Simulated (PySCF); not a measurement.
Gas-phase reaction: 2 SiN + 5 C₄H₆ (cyclic) ⇌ 2 H₂SiNH + 4 C₅H₆ (cyclopentadiene)

Energies from PySCF (xtb for GFN2), thermal terms from the rigid-rotor harmonic-oscillator model, ideal gas at 1 bar. † marks an energy on the PBE0/def2-TZVP geometry and frequencies; other levels use their own. 6-31G* has spherical d functions here. Open shells (unrestricted): SiN (multiplicity 2); the rest are closed-shell singlets. GFN2 has no spin-polarisation term. B3LYP is the form with VWN-RPA correlation. H₂SiNH: computed as isolated molecules; such fragments, hydroxides, amides, oligomers or adducts are transient or little studied in the gas. Warning, point group unlike the PBE0 one: C₅H₆ (cyclopentadiene) (GFN2-xTB).

```csv
level,"ΔH°(298 K), kJ"
B3LYP/6-31G*,-816
B3LYP/def2-TZVP†,-893
GFN2-xTB,[?]
M06-2X/def2-TZVP†,[?]
PBE0/def2-SVP†,-877
LDA/def2-TZVP†,-974
ωB97M-V/def2-TZVP†,[?]
```

Q: Fill in the missing entries.

A: 
- GFN2-xTB, ΔH°(298 K), kJ: -922
- M06-2X/def2-TZVP†, ΔH°(298 K), kJ: -890
- ωB97M-V/def2-TZVP†, ΔH°(298 K), kJ: -902
